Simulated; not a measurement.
A nudged elastic band was laid between two geometries of ClFH2Si (5 atoms, charge 0, multiplicity 1).

Method: RKS B3LYP-D4/def2-SVP.

| Quantity | Value |
| --- | --- |
| movable images | 5 |
| climbing image | yes |
| spring | 5.0 eV/Å² |
| optimiser | quadratic models (default) |
| start path | through a guess of the saddle point |
| force threshold | 0.05 eV/Å |
| iteration limit | 60 |
| end points | relaxed |

Initial state:

```xyz
5
Properties=species:S:1:pos:R:3
Si 0.246 0.003 0.125
F 0.303 0.026 1.743
H 1.633 0.048 -0.391
Cl -0.764 1.680 -0.521
H -0.491 -1.210 -0.299
```

Final state:

```xyz
5
Properties=species:S:1:pos:R:3
Si 0.212 -0.575 -0.859
F 1.209 -0.075 1.077
H 0.833 0.798 1.048
Cl -0.398 1.521 -0.617
H -0.929 -1.122 0.008
```

Problem. Which bonds break or form, and what moves?

Solution. Bonds broken: Si1–F2, Si1–H3. Bonds formed: F2–H3. ClFH2Si becomes ClHSi + FH.

Problem. Give the energies along the band, and the barrier.

Solution. The run converged. The highest image is number 2 of 0 to 6, 82.1 kcal/mol above the first end and 15.8 kcal/mol above the last; the last end lies 66.3 kcal/mol above the first. Neighbouring images differ by up to 2.4 eV, so the band resolves the path poorly. A vibrational analysis at the climbing image gives one clearly imaginary mode, 1246i cm⁻¹: a first-order saddle point. The orbitals stay closed-shell, which can raise the energy where a bond breaks towards radicals; this wasn't checked here.

| image | path coordinate (Å) | energy (kcal/mol) | Si1–F2 (Å) | Si1–H3 (Å) | F2–H3 (Å) |
| --- | --- | --- | --- | --- | --- |
| 0 | 0.00 | 0.0 | 1.62 | 1.48 | 2.51 |
| 1 | 0.67 | 27.3 | 1.66 | 1.48 | 1.86 |
| 2 | 1.33 | 82.1 | 1.96 | 1.66 | 1.17 |
| 3 | 1.91 | 71.0 | 2.29 | 2.33 | 0.94 |
| 4 | 2.49 | 69.7 | 2.34 | 2.76 | 0.93 |
| 5 | 3.07 | 68.4 | 2.34 | 2.71 | 0.93 |
| 6 | 3.65 | 66.3 | 2.23 | 2.43 | 0.95 |

Problem. What is the geometry of the highest image?

Solution. 
```xyz
5
Properties=species:S:1:pos:R:3
Si 0.207 -0.035 -0.406
F 0.905 0.041 1.422
H 1.609 0.038 0.485
Cl -1.002 1.650 -0.590
H -0.791 -1.147 -0.255
```

Run time: 100 s on 1 thread of Arm Neoverse V1, on a shared host, peak memory 0.11 GiB.
